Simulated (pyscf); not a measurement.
HO–Nb(OH)(F)(F)–F -> O=Nb(F)(F)–F + water (H₂O), an elimination (singlet surface; H–O, Nb–O broken, H–O formed). PySCF, gas phase, ωB97X-D3(BJ)/def2-SVP geometries. Energies in kcal/mol from the reactant's lowest minimum found.

Small-basis levels: PySCF, no dispersion term, spherical d functions. AM1 to PM7: differences of heats of formation from MOPAC, which are fitted to 298 K values and so differ in kind from electronic energies by zero-point and thermal terms. GFN2-xTB: tblite. Cost: rough CPU time at the saddle relative to B3LYP/6-31G*+LANL2DZ, from one job on a shared machine.

| level | barrier | reaction energy | cost |
|---|---|---|---|
| MP2/6-31G*+LANL2DZ | 18.6 | +0.9 | 0.1 |
| BP86/6-31G*+LANL2DZ | 17.0 | +11.8 | 1 |
| PBE/6-31G*+LANL2DZ | 16.6 | +12.6 | 1 |
| B3LYP/LANL2DZ | 31.3 | +25.6 | 0.8 |
| B3LYP/6-31G*+LANL2DZ | 20.9 | +12.2 | 1 |
| M06-2X/6-31G*+LANL2DZ | 20.7 | +14.2 | 3 |
| B3LYP/6-311+G**+LANL2DZ | 25.5 | +10.9 | 2 |
| PBE/def2-SVP | 19.0 | +20.7 | 2 |
| B3LYP/def2-SVP | 23.4 | +20.6 | 1 |
| GFN2-xTB | 40.2 | +41.9 | – |
| PM6 | 40.5 | +10.6 | – |
| PM7 | 65.0 | +8.0 | – |
| ωB97M-D3(BJ)/def2-TZVP | 23.4 | +13.5 | – |

Against the last row the barrier runs from -6.8 (PBE/6-31G*+LANL2DZ) to +41.5 kcal/mol (PM7). At PBE/def2-SVP, GFN2-xTB this geometry lies under one side, so the entry may be no barrier of that level: it is a single point on another level's saddle. ωB97M-D3(BJ)/def2-TZVP has limits of its own. On the product side the descent ends in an adduct with a Nb–O contact, 20.1 kcal/mol under the separated species and 28.6 kcal/mol under the saddle at ωB97X-D3(BJ)/def2-TZVP. What is counted as broken (Nb–O) persists as a longer contact in the product adduct; parting that adduct is a step of its own. At the saddle there is also a short H–Nb contact that neither side keeps. This is the saddle that the search found; another between the same sides may lie lower. In the def2 sets elements past Kr carry core potentials, without spin-orbit coupling.
